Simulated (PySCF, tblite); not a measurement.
# C7H15Si+: Lewis adducts, part 3 of 4

tblite 0.8.0 and PySCF 2.14.0. Atoms count from 0. Earlier steps stand in the parts before.

## (14) Optimising the geometry with GFN2-xTB

This step treats C₇H₁₅FSi, `C[Si](C)(F)CCC1CC1`.

The job: settings as JSON, then the geometry in Å.

```
{"job": {"kind": "relax", "xc": "GFN2-xTB", "basis": "xTB"}, "charge": 0, "multiplicity": 1}
C      1.957100    -1.185600    -0.635300
Si     0.931400     0.232900     0.031700
C      1.607700     1.892100    -0.395200
C      0.244500    -0.011900     1.764500
C     -1.254600    -0.257200     1.556800
C     -1.410800    -0.836100     0.153000
C     -0.917700     0.171500    -1.015400
C     -2.361400    -0.409900    -0.802200
H      1.489100    -2.171100    -0.466600
H      2.142600    -1.056400    -1.697400
H      2.905400    -1.186300    -0.112200
H      0.937500     2.709000    -0.038400
H      1.727700     2.010000    -1.467000
H      2.584300     2.018200     0.072900
H      0.437800     0.831000     2.466500
H      0.718000    -0.913900     2.249400
H     -1.805900     0.702300     1.605600
H     -1.713600    -0.943600     2.277500
H     -0.966000    -1.825300     0.026500
H     -0.994600     1.255600    -0.877900
H     -0.496300    -0.173000    -1.943900
H     -3.110100     0.345800    -0.528700
H     -2.674000    -1.095100    -1.570800
F      2.163000     0.395900     1.295500
```

Output:

```text
step      E/eV     max force
  0    -788.87245    4.663
  1    -789.72758    4.070
  2    -790.63475    1.812
  3    -790.97784    1.802
  4    -791.34822    1.079
  5    -791.59644    0.914
  6    -791.76114    0.853
  7    -791.90150    0.738
  8    -792.02497    0.695
  9    -792.12801    0.615
 10    -792.18728    0.490
 11    -792.22039    0.380
 12    -792.24487    0.355
 13    -792.26341    0.330
 14    -792.28219    0.293
 15    -792.30014    0.362
 16    -792.31695    0.330
 17    -792.33253    0.292
 18    -792.34676    0.311
 19    -792.35898    0.248
 20    -792.36865    0.232
 21    -792.37621    0.246
 22    -792.38229    0.176
 23    -792.38721    0.154
 24    -792.39175    0.170
 25    -792.39666    0.191
 26    -792.40213    0.191
 27    -792.40748    0.142
 28    -792.41199    0.145
 29    -792.41598    0.153
 30    -792.42046    0.175
 31    -792.42571    0.157
 32    -792.43077    0.152
 33    -792.43492    0.157
 34    -792.43840    0.139
 35    -792.44134    0.111
 36    -792.44376    0.089
 37    -792.44562    0.098
 38    -792.44726    0.090
 39    -792.44955    0.107
 40    -792.45365    0.149
 41    -792.46055    0.198
 42    -792.46919    0.225
 43    -792.47677    0.215
 44    -792.48229    0.174
 45    -792.48629    0.148
 46    -792.48993    0.140
 47    -792.49370    0.139
 48    -792.49648    0.136
 49    -792.49838    0.104
 50    -792.50086    0.097
 51    -792.50329    0.084
 52    -792.50485    0.071
 53    -792.50581    0.071
 54    -792.50644    0.050
 55    -792.50691    0.057
 56    -792.50736    0.041
 57    -792.50786    0.038
 58    -792.50830    0.042
 59    -792.50876    0.055
 60    -792.50927    0.050
 61    -792.50984    0.049
 62    -792.51039    0.050
 63    -792.51087    0.064
 64    -792.51134    0.063
 65    -792.51190    0.051
 66    -792.51260    0.060
 67    -792.51339    0.070
 68    -792.51412    0.080
 69    -792.51474    0.062
 70    -792.51530    0.052
 71    -792.51585    0.053
 72    -792.51641    0.060
 73    -792.51699    0.067
 74    -792.51766    0.069
 75    -792.51851    0.073
 76    -792.51950    0.081
 77    -792.52043    0.080
 78    -792.52116    0.061
 79    -792.52172    0.059
 80    -792.52226    0.061
 81    -792.52281    0.056
 82    -792.52339    0.065
 83    -792.52388    0.043
 84    -792.52430    0.035
 85    -792.52461    0.039
 86    -792.52511    0.052
 87    -792.52555    0.062
 88    -792.52603    0.058
 89    -792.52650    0.047
 90    -792.52714    0.048
 91    -792.52795    0.053
 92    -792.52874    0.051
 93    -792.52933    0.047
 94    -792.52984    0.043
 95    -792.53037    0.049
 96    -792.53117    0.066
 97    -792.53225    0.072
 98    -792.53340    0.070
 99    -792.53406    0.056
100    -792.53474    0.056
101    -792.53539    0.069
102    -792.53637    0.066
103    -792.53735    0.058
104    -792.53807    0.064
105    -792.53865    0.062
106    -792.53919    0.045
107    -792.53964    0.061
108    -792.54003    0.051
109    -792.54031    0.034
110    -792.54053    0.033
111    -792.54073    0.035
112    -792.54101    0.040
113    -792.54133    0.040
114    -792.54164    0.029
115    -792.54187    0.026
116    -792.54203    0.030
117    -792.54218    0.039
118    -792.54238    0.030
119    -792.54271    0.031
120    -792.54297    0.041
121    -792.54346    0.051
122    -792.54404    0.047
123    -792.54470    0.052
124    -792.54523    0.044
125    -792.54525    0.081
126    -792.54577    0.061
127    -792.54605    0.042
128    -792.54666    0.029
129    -792.54708    0.026
130    -792.54732    0.028
131    -792.54747    0.020
132    -792.54756    0.021
133    -792.54764    0.019
134    -792.54773    0.018
135    -792.54781    0.016
136    -792.54787    0.015
137    -792.54793    0.016
138    -792.54799    0.015
139    -792.54804    0.016
140    -792.54808    0.016
141    -792.54812    0.014
142    -792.54816    0.013
143    -792.54820    0.012
144    -792.54826    0.015
145    -792.54833    0.018
146    -792.54838    0.012
147    -792.54842    0.011
148    -792.54845    0.012
149    -792.54849    0.012
150    -792.54852    0.011
151    -792.54854    0.011
152    -792.54857    0.010
153    -792.54859    0.009
```

Step by step: (not every step is listed)

```
step  energy from step 0 (eV)  largest force (eV/Å)
   0                   0.0000                4.6633
   1                  -0.8551                4.0705
   2                  -1.7623                1.8124
   3                  -2.1054                1.8025
   4                  -2.4758                1.0792
   5                  -2.7240                0.9136
   6                  -2.8887                0.8530
   7                  -3.0291                0.7382
   8                  -3.1525                0.6950
  22                  -3.5098                0.1764
  36                  -3.5713                0.0890
  50                  -3.6284                0.0965
  64                  -3.6389                0.0635
  78                  -3.6487                0.0606
  92                  -3.6563                0.0509
 106                  -3.6667                0.0447
 120                  -3.6705                0.0414
 134                  -3.6753                0.0185
 148                  -3.6760                0.0123
 149                  -3.6760                0.0122
 150                  -3.6761                0.0107
 151                  -3.6761                0.0106
 152                  -3.6761                0.0103
 153                  -3.6761                0.0090
```

Distances of close pairs at the start and the end, largest changes first:

```
   bond  before (Å)  after (Å)  change (Å)
Si1–F23       1.772      1.636      -0.136
  C5–C6       1.620      1.498      -0.121
  C5–C7       1.413      1.499      +0.086
  C6–C7       1.571      1.499      -0.072
 Si1–C2       1.842      1.899      +0.057
 C3–H15       1.128      1.092      -0.036
 C2–H11       1.115      1.086      -0.029
 Si1–C3       1.880      1.905      +0.025
```

The next job starts from the end point, and lists it.

## (15) Harmonic vibrations with GFN2-xTB

The job: settings as JSON, then the geometry in Å.

```
{"job": {"kind": "ir", "xc": "GFN2-xTB", "basis": "xTB"}, "charge": 0, "multiplicity": 1}
C      2.194688    -1.026648    -0.622848
Si     1.734713     0.249931     0.702134
C      1.655745     2.026114     0.034911
C      0.236699    -0.201290     1.789726
C     -1.142574     0.096754     1.197830
C     -1.476093    -0.778089     0.013190
C     -1.242377    -0.300254    -1.387475
C     -2.640444    -0.422748    -0.862006
H      2.198452    -2.032335    -0.212708
H      1.506280    -1.014747    -1.459997
H      3.190484    -0.827977    -1.008939
H      1.276904     2.712617     0.786995
H      1.017286     2.109488    -0.838200
H      2.646305     2.368840    -0.249786
H      0.331318     0.351463     2.727223
H      0.279478    -1.258871     2.057833
H     -1.196766     1.145419     0.900620
H     -1.900007    -0.064548     1.972247
H     -1.313760    -1.833441     0.199344
H     -0.842739     0.692177    -1.527771
H     -0.914569    -1.009947    -2.132393
H     -3.178661     0.486535    -0.640127
H     -3.268506    -1.213765    -1.242434
F      2.989381     0.244381     1.751629
```

Output:

```text
mode    cm-1     km/mol
  1      36.5      0.36
  2      50.3      0.18
  3      70.6      0.22
  4      81.2      0.36
  5     100.5      1.00
  6     124.6      0.77
  7     145.5      0.30
  8     176.5      0.45
  9     210.3     17.34
 10     218.7     19.93
 11     250.8      7.96
 12     275.7      5.73
 13     368.4      0.11
 14     464.3      3.34
 15     606.0      6.92
 16     723.6     53.95
 17     735.3      2.78
 18     752.9     68.92
 19     765.3     13.51
 20     794.4      0.91
 21     804.7      2.65
 22     831.3     22.28
 23     837.7    150.29
 24     854.3    206.22
 25     863.9    207.99
 26     885.1     67.41
 27     920.4     12.80
 28     997.6      7.56
 29    1022.1      8.19
 30    1057.7     12.84
 31    1071.3      1.03
 32    1072.7      0.86
 33    1101.8      4.31
 34    1112.6      3.27
 35    1160.4      0.04
 36    1208.2      6.14
 37    1210.7      2.37
 38    1258.2      0.52
 39    1304.5     10.75
 40    1331.7      1.84
 41    1375.3     23.95
 42    1377.7     14.53
 43    1403.5      1.68
 44    1440.9      0.15
 45    1475.0      1.02
 46    1477.4      0.36
 47    1479.6      0.52
 48    1482.6      0.76
 49    1484.5      2.87
 50    1495.5      0.50
 51    1497.3      0.55
 52    2934.7     58.38
 53    2962.6     33.81
 54    2979.3     28.38
 55    2985.9     47.43
 56    3036.5     15.57
 57    3037.6     20.53
 58    3039.9     28.32
 59    3043.0     26.60
 60    3044.3     38.99
 61    3054.5     18.87
 62    3070.2     18.69
 63    3082.7     17.39
 64    3089.2     36.37
 65    3091.1      9.32
 66    3108.3     78.69
ZPE 534.773  H(298)-E 570.859  G(298)-E 434.873 kJ/mol  S 456.10 J/(mol K)
```

The strongest bands and the atoms that carry them (share of the mass-weighted mode):

```
cm⁻¹  km/mol                                   atoms
 724    54.0             F23 26 %, Si1 25 %, C3 13 %
 753    68.9    Si1 26 %, F23 23 %, C2 13 %, H8 11 %
 838   150.3             Si1 22 %, H8 18 %, H11 13 %
 854   206.2             H9 19 %, Si1 16 %, H12 16 %
 864   208.0            H10 19 %, Si1 17 %, H13 15 %
 885    67.4              H20 21 %, C4 12 %, C6 12 %
2935    58.4                                H17 89 %
3108    78.7  H19 34 %, H22 24 %, H21 19 %, H20 11 %
```

## (16) Geometry optimisation at PBE0-D3(BJ)/def2-SVP

This step treats C7H15FSi, `C[Si](C)(F)CCC1CC1`.

The job, as its differences from that of step 15:

```diff
@@ -1,2 +1,2 @@
-{"job": {"kind": "ir", "xc": "GFN2-xTB", "basis": "xTB"}, "charge": 0, "multiplicity": 1}
+{"job": {"xc": "PBE0", "basis": "def2-SVP", "d3": "d3bj", "grid": 1, "kind": "geom"}, "charge": 0, "multiplicity": 1}
 C      2.194688    -1.026648    -0.622848
```

Output:

```text
step   0  E = -664.27771824  max force = 0.017934
step   1  E = -664.28122604  max force = 0.004728
step   2  E = -664.28144620  max force = 0.003881
step   3  E = -664.28155735  max force = 0.000422
step   4  E = -664.28157848  max force = 0.000338
step   5  E = -664.28159002  max force = 0.000607
step   6  E = -664.28160039  max force = 0.000204
optimisation converged
```

Wall time 2.7 min (1 thread of Arm Neoverse V1, shared host); peak memory 1 GiB.

Step by step:

```
step  energy from step 0 (eV)  largest force component (eV/Å)
   0                   0.0000                          0.9222
   1                  -0.0955                          0.2431
   2                  -0.1014                          0.1996
   3                  -0.1045                          0.0217
   4                  -0.1050                          0.0174
   5                  -0.1054                          0.0312
   6                  -0.1056                          0.0105
```

Close pairs (by a distance rule), those that changed most:

```
  bond  before (Å)  after (Å)  change (Å)
C0–Si1       1.897      1.865      -0.031
Si1–C2       1.899      1.868      -0.031
Si1–C3       1.905      1.878      -0.027
 C0–H9       1.084      1.100      +0.016
C2–H12       1.085      1.101      +0.016
C2–H13       1.086      1.101      +0.015
 C0–H8       1.086      1.101      +0.015
C0–H10       1.086      1.101      +0.015
```

The final coordinates are the input of the step that follows.

```
                         at the end point                value
  point group (found at 0.08 Å tolerance)                   C1
rotational constants (GHz, main isotopes)  2.274, 0.765, 0.723
                        dipole moment (D)                 2.05
```

## (17) Single point (C7H15FSi): wB97X-D3(BJ)/ma-def2-SVP

Geometry: PBE0-D3(BJ)/def2-SVP.

The job: settings as JSON, then the geometry in Å.

```
{"job": {"kind": "sp", "xc": "wB97X", "basis": "ma-def2-SVP", "d3": "d3bj", "grid": 2}, "charge": 0, "multiplicity": 1}
C      2.198335    -1.058179    -0.463009
Si     1.723489     0.219223     0.810434
C      1.685039     1.949703     0.107343
C      0.165737    -0.188053     1.777824
C     -1.191938     0.090825     1.130329
C     -1.484990    -0.740336    -0.095280
C     -1.171943    -0.237677    -1.477237
C     -2.596581    -0.348509    -1.020097
H      2.277674    -2.055284    -0.002924
H      1.450548    -1.112673    -1.267601
H      3.173105    -0.813148    -0.912817
H      1.442733     2.684177     0.891311
H      0.935886     2.047918    -0.692870
H      2.665977     2.216791    -0.315488
H      0.252113     0.386429     2.717257
H      0.227267    -1.248926     2.081230
H     -1.272051     1.159690     0.862945
H     -1.989948    -0.088276     1.872291
H     -1.351282    -1.818513     0.054979
H     -0.746259     0.765108    -1.574797
H     -0.811226    -0.947850    -2.226123
H     -3.133489     0.578630    -0.798221
H     -3.222233    -1.133538    -1.452196
F      2.924058     0.202662     1.933330
```

Output:

```text
coarse grid: 19616 points
cycle   1  E = -664.8785406133  dE =  1.135e+00  |g| = 5.499e-01  |ddm| = 5.562e+00
cycle   2  E = -664.8989995214  dE = -2.046e-02  |g| = 5.512e-01  |ddm| = 1.096e+00
cycle   3  E = -664.9458223308  dE = -4.682e-02  |g| = 5.864e-02  |ddm| = 4.594e-01
cycle   4  E = -664.9465702492  dE = -7.479e-04  |g| = 2.295e-02  |ddm| = 1.268e-01
cycle   5  E = -664.9467079688  dE = -1.377e-04  |g| = 3.367e-03  |ddm| = 4.480e-02
cycle   6  E = -664.9467112403  dE = -3.271e-06  |g| = 6.878e-04  |ddm| = 1.084e-02
final grid: 182568 points
cycle   7  E = -665.0328563911  dE = -2.836e-05  |g| = 5.240e-03  |ddm| = 6.052e-02
cycle   8  E = -665.0328572889  dE = -8.978e-07  |g| = 5.216e-03  |ddm| = 1.204e-02
cycle   9  E = -665.0328615850  dE = -4.296e-06  |g| = 4.104e-04  |ddm| = 3.919e-03
cycle  10  E = -665.0328616215  dE = -3.654e-08  |g| = 1.771e-04  |ddm| = 1.067e-03
cycle  11  E = -665.0328616304  dE = -8.901e-09  |g| = 2.168e-05  |ddm| = 5.762e-04
converged SCF energy = -665.0328616304
```

Run time: 23 s. Hardware: 1 thread of Arm Neoverse V1, shared host; peak memory 1.2 GiB.

## (18) Single point (F−): wB97X-D3(BJ)/ma-def2-SVP

Geometry: atom.

The job: settings as JSON, then the geometry in Å.

```
{"job": {"kind": "sp", "xc": "wB97X", "basis": "ma-def2-SVP", "d3": "d3bj", "grid": 2}, "charge": -1, "multiplicity": 1}
F      0.000000     0.000000     0.000000
```

Output:

```text
coarse grid: 1088 points
cycle   1  E = -99.6468795247  dE = -1.970e-01  |g| = 7.742e-01  |ddm| = 3.991e-01
cycle   2  E = -99.5427245317  dE =  1.042e-01  |g| = 1.192e+00  |ddm| = 1.098e+00
cycle   3  E = -99.7687874726  dE = -2.261e-01  |g| = 3.330e-02  |ddm| = 5.692e-01
cycle   4  E = -99.7689355574  dE = -1.481e-04  |g| = 1.490e-02  |ddm| = 2.511e-02
cycle   5  E = -99.7689662361  dE = -3.068e-05  |g| = 4.641e-04  |ddm| = 9.479e-03
cycle   6  E = -99.7689662681  dE = -3.194e-08  |g| = 2.772e-05  |ddm| = 3.081e-04
final grid: 11608 points
cycle   7  E = -99.7846088574  dE = -7.421e-07  |g| = 4.158e-03  |ddm| = 3.552e-03
cycle   8  E = -99.7846072639  dE =  1.594e-06  |g| = 5.282e-03  |ddm| = 4.561e-03
cycle   9  E = -99.7846116130  dE = -4.349e-06  |g| = 3.537e-05  |ddm| = 2.477e-03
cycle  10  E = -99.7846116134  dE = -3.205e-10  |g| = 2.461e-06  |ddm| = 3.692e-05
converged SCF energy = -99.7846116134
```


(Continued in part 4 of 4.)
